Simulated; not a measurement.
Tetragonal perovskite KNbO3 (high-temperature phase), treated with PBEsol (PAW).

Settings: plane-wave cutoff 520 eV, 8×8×8 k mesh, Fermi–Dirac smearing 0.01 eV, no spin polarisation, scalar-relativistic PAW data made under PBE.

Computed at the level's own relaxed cell.

Problem. Predict the bulk modulus B0, equilibrium lattice constant a and direct gap at Γ.

Solution. 
* **bulk modulus B0**: 130 GPa
* **equilibrium lattice constant a**: 3.970 Å
* **direct gap at Γ**: 2.44 eV

Note: the bulk modulus is −V dP/dV from two relaxed cells at ±2 % in volume; the relaxation could not lower the start's symmetry, so the cell can be a saddle point above a distorted one.

Spin–orbit coupling is not included.

Computing time: around 40 core-seconds (rough).
